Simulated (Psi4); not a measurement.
# P4 (SMILES P12P3P1P23): HF/3-21G

What is the vertical ionisation energy of P4 at HF/3-21G? 

The calculation is run with Psi4 1.11.

1 further run of the same task is left out (it didn't finish).

## Step 1: The system as given

The species is P4 (4 atoms), meant as a singlet with charge 0. As SMILES, `P12P3P1P23`. The coordinates come from a PBE0-D4/def2-TZVP relaxation.

Bond lengths: P1–P2 2.184 Å, P1–P3 2.184 Å, P2–P3 2.184 Å, P1–P4 2.184 Å, P2–P4 2.184 Å, P3–P4 2.184 Å. Some angles: P1–P2–P3 60.0°, P1–P2–P4 60.0°, P3–P2–P4 60.0°, P2–P1–P3 60.0°, P2–P1–P4 60.0°, P3–P1–P4 60.0°, P1–P3–P2 60.0°, P1–P3–P4 60.0°, P2–P3–P4 60.0°, P1–P4–P2 60.0°.

## Step 2: Energy and forces at HF/3-21G

Contents of p4.xyz:

```xyz
4
P4
P     -0.724800    -0.100000     1.119400
P      1.294900     0.109800     0.315700
P     -0.185000    -1.091700    -0.749800
P     -0.385100     1.081900    -0.685200
```

Contents of run.py:

```python
import psi4

psi4.set_memory('1600 MB')
psi4.set_num_threads(1)
psi4.core.set_output_file('output.dat', False)

with open('p4.xyz') as f:
    atoms = ''.join(f.readlines()[2:])
mol = psi4.geometry('0 1\n' + atoms + 'symmetry c1\nno_reorient\nno_com')

psi4.set_options({
    'basis': '3-21G',
    'puream': True,
    'e_convergence': 1e-09,
    'd_convergence': 1e-08,
    'scf_type': 'pk',
})

e, wfn = psi4.gradient('scf', return_wfn=True)
psi4.oeprop(wfn, 'LOWDIN_CHARGES', 'MULLIKEN_CHARGES', 'MAYER_INDICES', title='SCF')
print('gradient / Eh bohr^-1')
print(e.np.round(6))
print(f'energy = {wfn.energy():.10f} Eh')
```

Command:

```sh
$ python run.py
```

output.dat:

```text
gradient() will perform analytic gradient computation.

   => Loading Basis Set <=

    Name: 3-21G
    Role: ORBITAL
    Keyword: BASIS

         ---------------------------------------------------------
                                   SCF
                              RHF Reference
                        1 Threads,   1525 MiB Core
         ---------------------------------------------------------

  ==> Geometry <==

    Molecular point group: c1
    Full point group: C1

    Geometry (in Angstrom), charge = 0, multiplicity = 1:

       Center              X                  Y                   Z               Mass
    ------------   -----------------  -----------------  -----------------  -----------------
         P           -0.724800000000    -0.100000000000     1.119400000000    30.973761998420
         P            1.294900000000     0.109800000000     0.315700000000    30.973761998420
         P           -0.185000000000    -1.091700000000    -0.749800000000    30.973761998420
         P           -0.385100000000     1.081900000000    -0.685200000000    30.973761998420

  Running in c1 symmetry.

  Rotational constants: A =      0.11413  B =      0.11412  C =      0.11412 [cm^-1]
  Rotational constants: A =   3421.49232  B =   3421.34429  C =   3421.28712 [MHz]
  Nuclear repulsion =  327.132424195368571

  Charge       = 0
  Multiplicity = 1
  Electrons    = 60
  Nalpha       = 30
  Nbeta        = 30

  ==> Algorithm <==

  SCF Algorithm Type is PK.
  DIIS enabled.
  MOM disabled.
  Fractional occupation disabled.
  Guess Type is SAD.
  Energy threshold   = 1.00e-09
  Density threshold  = 1.00e-08
  Integral threshold = 1.00e-12

  ==> Primary Basis <==

  Basis Set: 3-21G
    Blend: 3-21G
    Number of shells: 28
    Number of basis functions: 52
    Number of Cartesian functions: 52
    Spherical Harmonics?: true
    Max angular momentum: 1

  ==> Integral Setup <==

  Using in-core PK algorithm.
   Calculation information:
      Number of atoms:                   4
      Number of AO shells:              28
      Number of primitives:             60
      Number of atomic orbitals:        52
      Number of basis functions:        52

      Integral cutoff                 1.00e-12
      Number of threads:                 1

  Performing in-core PK
  Using 1900262 doubles for integral storage.
  We computed 68702 shell quartets total.
  Whereas there are 82621 unique shell quartets.

  ==> DiskJK: Disk-Based J/K Matrices <==

    J tasked:                  Yes
    K tasked:                  Yes
    wK tasked:                  No
    Memory [MiB]:             1144
    Schwarz Cutoff:          1E-12

  Minimum eigenvalue in the overlap matrix is 2.1394183366E-02.
  Reciprocal condition number of the overlap matrix is 4.4907526733E-03.
    Using symmetric orthogonalization.

  ==> Pre-Iterations <==

  SCF Guess: Superposition of Atomic Densities via on-the-fly atomic UHF (no occupation information).

   -------------------------
    Irrep   Nso     Nmo
   -------------------------
     A         52      52
   -------------------------
    Total      52      52
   -------------------------

  ==> Iterations <==

                        Total Energy        Delta E     RMS |[F,P]|

   @RHF iter SAD: -1356.31720809038620   -1.35632e+03   0.00000e+00
   @RHF iter   1: -1355.86323970114086    4.53968e-01   3.50310e-03 ADIIS/DIIS
   @RHF iter   2: -1355.89527024942913   -3.20305e-02   7.65060e-04 ADIIS/DIIS
   @RHF iter   3: -1355.89665781441704   -1.38756e-03   1.70004e-04 ADIIS/DIIS
   @RHF iter   4: -1355.89676949776799   -1.11683e-04   3.76967e-05 DIIS
   @RHF iter   5: -1355.89677951609224   -1.00183e-05   1.14266e-05 DIIS
   @RHF iter   6: -1355.89678068314993   -1.16706e-06   1.14527e-06 DIIS
   @RHF iter   7: -1355.89678069171100   -8.56107e-09   7.86770e-08 DIIS
   @RHF iter   8: -1355.89678069173169   -2.06910e-11   2.74900e-08 DIIS
   @RHF iter   9: -1355.89678069173533   -3.63798e-12   7.95764e-09 DIIS
  Energy and wave function converged.

  ==> Post-Iterations <==

    Orbital Energies [Eh]
    ---------------------

    Doubly Occupied:

       1A    -79.443785     2A    -79.443781     3A    -79.443779
       4A    -79.443684     5A     -7.523005     6A     -7.523003
       7A     -7.523003     8A     -7.522109     9A     -5.405159
      10A     -5.405157    11A     -5.405156    12A     -5.404725
      13A     -5.401306    14A     -5.401306    15A     -5.401305
      16A     -5.400774    17A     -5.400773    18A     -5.400773
      19A     -5.400727    20A     -5.400727    21A     -1.172963
      22A     -0.776718    23A     -0.776705    24A     -0.776701
      25A     -0.462634    26A     -0.412706    27A     -0.412698
      28A     -0.412693    29A     -0.389365    30A     -0.389362

    Virtual:

      31A      0.070821    32A      0.070826    33A      0.070836
      34A      0.083835    35A      0.083849    36A      0.083854
      37A      0.529328    38A      0.595888    39A      0.595897
      40A      0.595900    41A      0.597580    42A      0.597582
      43A      0.602754    44A      0.602762    45A      0.602765
      46A      0.686452    47A      0.686455    48A      0.686461
      49A      0.770448    50A      0.770454    51A      0.770458
      52A      0.835194

    Final Occupation by Irrep:
              A
    DOCC [    30 ]
    NA   [    30 ]
    NB   [    30 ]

  @RHF Final Energy: -1355.89678069173533

   => Energetics <=

    Nuclear Repulsion Energy =            327.1324241953685714
    One-Electron Energy =               -2528.7052465786264293
    Two-Electron Energy =                 845.6760416915225278
    Total Energy =                      -1355.8967806917353300

Computation Completed

Properties will be evaluated at   0.000000,   0.000000,   0.000000 [a0]

Properties computed using the SCF density matrix

 Multipole Moments:

 ------------------------------------------------------------------------------------
     Multipole            Electronic (a.u.)      Nuclear  (a.u.)        Total (a.u.)
 ------------------------------------------------------------------------------------

 L = 1.  Multiply by 2.5417464519 to convert [e a0] to [Debye]
 Dipole X            :         -0.0000081           -0.0000000           -0.0000081
 Dipole Y            :         -0.0000041            0.0000000           -0.0000041
 Dipole Z            :         -0.0028384            0.0028346           -0.0000038
 Magnitude           :                                                    0.0000098

 ------------------------------------------------------------------------------------

	total time  =          1 seconds =       0.02 minutes

         ------------------------------------------------------------
                                   SCF GRAD
         ------------------------------------------------------------

  ==> Geometry <==

    Molecular point group: c1
    Full point group: C1

    Geometry (in Angstrom), charge = 0, multiplicity = 1:

       Center              X                  Y                   Z               Mass
    ------------   -----------------  -----------------  -----------------  -----------------
         P           -0.724800000000    -0.100000000000     1.119400000000    30.973761998420
         P            1.294900000000     0.109800000000     0.315700000000    30.973761998420
         P           -0.185000000000    -1.091700000000    -0.749800000000    30.973761998420
         P           -0.385100000000     1.081900000000    -0.685200000000    30.973761998420

  Nuclear repulsion =  327.132424195368571

  ==> Basis Set <==

  Basis Set: 3-21G
    Blend: 3-21G
    Number of shells: 28
    Number of basis functions: 52
    Number of Cartesian functions: 52
    Spherical Harmonics?: true
    Max angular momentum: 1

  ==> DirectJKGrad: Integral-Direct SCF Gradients <==

    Gradient:                    1
    J tasked:                  Yes
    K tasked:                  Yes
    wK tasked:                  No
    Integrals threads:           1
    Schwarz Cutoff:          1E-12

  -Total Gradient:
     Atom            X                  Y                   Z
    ------   -----------------  -----------------  -----------------
       1        0.065367372879     0.009015490189    -0.100980957182
       2       -0.116767954104    -0.009909113146    -0.028468901097
       3        0.016679191155     0.098492815539     0.067645990843
       4        0.034721390075    -0.097599192574     0.061803867441

	total time  =          1 seconds =       0.02 minutes

Properties will be evaluated at   0.000000,   0.000000,   0.000000 [a0]

Properties computed using the SCF density matrix

  Mulliken Charges: (a.u.)
   Center  Symbol    Alpha    Beta     Spin     Total
       1     P     7.50000  7.50000  0.00000 -0.00000
       2     P     7.50000  7.50000  0.00000  0.00001
       3     P     7.50000  7.50000  0.00000 -0.00001
       4     P     7.50000  7.50000  0.00000 -0.00000

   Total alpha = 30.00000, Total beta = 30.00000, Total charge = -0.00000

  Lowdin Charges: (a.u.)
   Center  Symbol    Alpha    Beta     Spin     Total
       1     P     7.50000  7.50000  0.00000 -0.00000
       2     P     7.50000  7.50000  0.00000  0.00000
       3     P     7.50000  7.50000  0.00000 -0.00000
       4     P     7.50000  7.50000  0.00000 -0.00000

  Total alpha = 30.00000, Total beta = 30.00000, Total charge = -0.00000

  Mayer Bond Indices:

  Irrep: 1 Size: 4 x 4

                 1                   2                   3                   4

    1     0.00000000000000     0.86626111148618     0.86621174850571     0.86622326218109
    2     0.86626111148618     0.00000000000000     0.86624111251860     0.86626838680090
    3     0.86621174850571     0.86624111251860     0.00000000000000     0.86620853567942
    4     0.86622326218109     0.86626838680090     0.86620853567942     0.00000000000000

  Atomic Valences:

 #  #
 Irrep: 1
      1:    2.598696122172978
      2:    2.598770610805692
      3:    2.598661396703730
      4:    2.598700184661409
```

On the terminal:

```text
gradient / Eh bohr^-1
[[ 0.065367  0.009015 -0.100981]
 [-0.116768 -0.009909 -0.028469]
 [ 0.016679  0.098493  0.067646]
 [ 0.034721 -0.097599  0.061804]]
energy = -1355.8967806917 Eh
```

It took 3.3 s on 1 thread of Intel Xeon Platinum 8259CL at 2.50GHz (Skylake/Cascade Lake), shared host; peak memory 0.19 GiB.

## Step 3: The doublet cation: the energy at UHF/3-21G

Contents of input.dat:

```
memory 1.6 GB

molecule m {
  1 2
  P
  P 1 r2
  P 1 r3 2 a3
  P 3 r4 1 a4 2 d4

  r2 = 2.183836
  r3 = 2.183749
  a3 = 60.00032
  r4 = 2.183747
  a4 = 60.00076
  d4 = -70.53034
  symmetry c1
  no_reorient
  no_com
}

set {
  basis         3-21G
  reference     uhf
  puream        true
  e_convergence 1e-09
  d_convergence 1e-08
  scf_type      pk
  maxiter       100
}

e_tot = energy("hf")
```

Command:

```sh
$ psi4 input.dat output.dat -n 1
```

output.dat:

```text
Psi4 1.11 release

   => Loading Basis Set <=

    Name: 3-21G
    Role: ORBITAL
    Keyword: BASIS

         ---------------------------------------------------------
                                   SCF
                              UHF Reference
                        1 Threads,   1525 MiB Core
         ---------------------------------------------------------

  ==> Geometry <==

    Molecular point group: c1
    Full point group: C1

    Geometry (in Angstrom), charge = 1, multiplicity = 2:

       Center              X                  Y                   Z               Mass
    ------------   -----------------  -----------------  -----------------  -----------------
         P            0.445763196017    -0.630408272829    -1.091886395023    30.973761998420
         P            0.445763196017    -0.630408272829     1.091949604977    30.973761998420
         P            0.445763196017     1.260779934808    -0.000022457393    30.973761998420
         P           -1.337289588050     0.000036610850    -0.000040752561    30.973761998420

  Running in c1 symmetry.

  Rotational constants: A =      0.11413  B =      0.11412  C =      0.11412 [cm^-1]
  Rotational constants: A =   3421.49270  B =   3421.34391  C =   3421.28645 [MHz]
  Nuclear repulsion =  327.132413600121595

  Charge       = 1
  Multiplicity = 2
  Electrons    = 59
  Nalpha       = 30
  Nbeta        = 29

  ==> Algorithm <==

  SCF Algorithm Type is PK.
  DIIS enabled.
  MOM disabled.
  Fractional occupation disabled.
  Guess Type is SAD.
  Energy threshold   = 1.00e-09
  Density threshold  = 1.00e-08
  Integral threshold = 1.00e-12

  ==> Primary Basis <==

  Basis Set: 3-21G
    Blend: 3-21G
    Number of shells: 28
    Number of basis functions: 52
    Number of Cartesian functions: 52
    Spherical Harmonics?: true
    Max angular momentum: 1

  ==> Integral Setup <==

  Using in-core PK algorithm.
   Calculation information:
      Number of atoms:                   4
      Number of AO shells:              28
      Number of primitives:             60
      Number of atomic orbitals:        52
      Number of basis functions:        52

      Integral cutoff                 1.00e-12
      Number of threads:                 1

  Performing in-core PK
  Using 1900262 doubles for integral storage.
  We computed 68760 shell quartets total.
  Whereas there are 82621 unique shell quartets.

  ==> DiskJK: Disk-Based J/K Matrices <==

    J tasked:                  Yes
    K tasked:                  Yes
    wK tasked:                  No
    Memory [MiB]:             1144
    Schwarz Cutoff:          1E-12

  Minimum eigenvalue in the overlap matrix is 2.1394176623E-02.
  Reciprocal condition number of the overlap matrix is 4.4907514052E-03.
    Using symmetric orthogonalization.

  ==> Pre-Iterations <==

  SCF Guess: Superposition of Atomic Densities via on-the-fly atomic UHF (no occupation information).

   -------------------------
    Irrep   Nso     Nmo
   -------------------------
     A         52      52
   -------------------------
    Total      52      52
   -------------------------

  ==> Iterations <==

                        Total Energy        Delta E     RMS |[F,P]|

   @UHF iter SAD: -1356.31720766046010   -1.35632e+03   0.00000e+00
   @UHF iter   1: -1355.44327279380195    8.73935e-01   5.64086e-03 DIIS/ADIIS
   @UHF iter   2: -1355.52359247337108   -8.03197e-02   1.18900e-03 DIIS/ADIIS
   @UHF iter   3: -1355.52644412166546   -2.85165e-03   2.53132e-04 DIIS/ADIIS
   @UHF iter   4: -1355.52683612665123   -3.92005e-04   1.08126e-04 DIIS/ADIIS
   @UHF iter   5: -1355.52696296445401   -1.26838e-04   5.25694e-05 DIIS
   @UHF iter   6: -1355.52701140774002   -4.84433e-05   2.54007e-05 DIIS
   @UHF iter   7: -1355.52702816325655   -1.67555e-05   1.39894e-05 DIIS
   @UHF iter   8: -1355.52703407384092   -5.91058e-06   7.50718e-06 DIIS
   @UHF iter   9: -1355.52703490835120   -8.34510e-07   3.68603e-06 DIIS
[... 42 lines of further cycles ...]
   @UHF iter  52: -1355.52702023158895    8.09951e-09   1.62472e-07 DIIS
   @UHF iter  53: -1355.52702023173310   -1.44155e-10   4.97905e-07 DIIS
   @UHF iter  54: -1355.52702023280244   -1.06934e-09   1.88425e-07 DIIS
   @UHF iter  55: -1355.52702023572124   -2.91880e-09   1.76504e-07 DIIS
   @UHF iter  56: -1355.52702023429401    1.42722e-09   3.60992e-07 DIIS
   @UHF iter  57: -1355.52702023511756   -8.23547e-10   2.38456e-07 DIIS
   @UHF iter  58: -1355.52702023516485   -4.72937e-11   3.32190e-08 DIIS
   @UHF iter  59: -1355.52702023504617    1.18689e-10   1.76883e-08 DIIS
   @UHF iter  60: -1355.52702023508505   -3.88809e-11   1.18644e-08 DIIS
   @UHF iter  61: -1355.52702023504389    4.11546e-11   9.31490e-09 DIIS
  Energy and wave function converged.

  ==> Post-Iterations <==

   @Spin Contamination Metric:   2.435519231E-02
   @S^2 Expected:                7.500000000E-01
   @S^2 Observed:                7.743551923E-01
   @S   Expected:                5.000000000E-01
   @S   Observed:                5.000000000E-01

    Orbital Energies [Eh]
    ---------------------

    Alpha Occupied:

       1A    -79.688118     2A    -79.688109     3A    -79.688095
       4A    -79.688007     5A     -7.767958     6A     -7.767940
       7A     -7.767931     8A     -7.767053     9A     -5.650327
      10A     -5.650298    11A     -5.650070    12A     -5.649896
      13A     -5.647171    14A     -5.647148    15A     -5.647002
      16A     -5.646705    17A     -5.643557    18A     -5.643164
      19A     -5.643140    20A     -5.642991    21A     -1.429313
      22A     -1.035781    23A     -1.022110    24A     -1.022067
      25A     -0.680725    26A     -0.643161    27A     -0.643144
      28A     -0.641154    29A     -0.640722    30A     -0.618574

    Alpha Virtual:

      31A     -0.163191    32A     -0.163145    33A     -0.148642
      34A     -0.137207    35A     -0.129893    36A     -0.129873
      37A      0.321042    38A      0.367848    39A      0.373670
      40A      0.374034    41A      0.374055    42A      0.387782
      43A      0.400096    44A      0.400099    45A      0.401205
      46A      0.467936    47A      0.467969    48A      0.476874
      49A      0.535977    50A      0.547114    51A      0.547146
      52A      0.613458

    Beta Occupied:

       1A    -79.686091     2A    -79.686083     3A    -79.686072
       4A    -79.685983     5A     -7.765580     6A     -7.765560
       7A     -7.765533     8A     -7.764650     9A     -5.647505
      10A     -5.647484    11A     -5.647426    12A     -5.647051
      13A     -5.643483    14A     -5.643101    15A     -5.643083
      16A     -5.642902    17A     -5.638098    18A     -5.638083
      19A     -5.637744    20A     -5.637653    21A     -1.407813
      22A     -0.995153    23A     -0.995087    24A     -0.973513
      25A     -0.673724    26A     -0.627349    27A     -0.627287
      28A     -0.614417    29A     -0.612341

    Beta Virtual:

      30A     -0.350547    31A     -0.148300    32A     -0.128876
      33A     -0.128855    34A     -0.114326    35A     -0.109742
      36A     -0.109633    37A      0.327052    38A      0.379246
      39A      0.379278    40A      0.389852    41A      0.390317
      42A      0.400791    43A      0.402357    44A      0.402362
      45A      0.402858    46A      0.477896    47A      0.485157
      48A      0.485181    49A      0.552644    50A      0.553495
      51A      0.553500    52A      0.617288

    Final Occupation by Irrep:
              A
    DOCC [    29 ]
    SOCC [     1 ]
    NA   [    30 ]
    NB   [    29 ]

  @UHF Final Energy: -1355.52702023504389

   => Energetics <=

    Nuclear Repulsion Energy =            327.1324136001215948
    One-Electron Energy =               -2514.3115909766593177
    Two-Electron Energy =                 831.6521571414937171
    Total Energy =                      -1355.5270202350438922

  UHF NO Occupations:
  HONO-2 :   28  A 1.9960099
  HONO-1 :   29  A 1.9959613
  HONO-0 :   30  A 1.0000000
  LUNO+0 :   31  A 0.0040387
  LUNO+1 :   32  A 0.0039901
  LUNO+2 :   33  A 0.0039640
  LUNO+3 :   34  A 0.0000652

Computation Completed

Properties will be evaluated at   0.000000,   0.000000,   0.000000 [a0]

Properties computed using the SCF density matrix

 Multipole Moments:

 ------------------------------------------------------------------------------------
     Multipole            Electronic (a.u.)      Nuclear  (a.u.)        Total (a.u.)
 ------------------------------------------------------------------------------------

 L = 1.  Multiply by 2.5417464519 to convert [e a0] to [Debye]
 Dipole X            :         -0.0000997           -0.0000000           -0.0000997
 Dipole Y            :         -0.0000657            0.0000000           -0.0000657
 Dipole Z            :          0.0001113            0.0000000            0.0001113
 Magnitude           :                                                    0.0001632

 ------------------------------------------------------------------------------------

	total time  =          2 seconds =       0.03 minutes

    Psi4 run time: 0:00:01.80
```

Wall time 3.6 s (1 thread of Intel Xeon Platinum 8259CL at 2.50GHz (Skylake/Cascade Lake), shared host); peak memory 0.19 GiB.

## Step 4: Summary of results

Level: HF/3-21G.

```
                                          quantity           value
                          singlet P4: total energy  -1355.89678 Eh
                         singlet P4: dipole moment          0.00 D
                           singlet P4: HOMO energy       -10.60 eV
                           singlet P4: LUMO energy         1.93 eV
                         singlet P4: HOMO–LUMO gap        12.52 eV
              singlet P4: largest force on an atom      6.204 eV/Å
                      doublet cation: total energy  -1355.52702 Eh
doublet cation: HOMO energy (highest over α and β)       -16.66 eV
 doublet cation: LUMO energy (lowest over α and β)        -9.54 eV
                              doublet cation: ⟨S²⟩           0.774
vertical ionisation energy (to the doublet cation)       10.062 eV
```

In words: The vertical ionisation energy comes to 10.06 eV (971 kJ/mol). The negative HOMO energy of the first species, 10.60 eV, lies 0.53 eV above that difference.
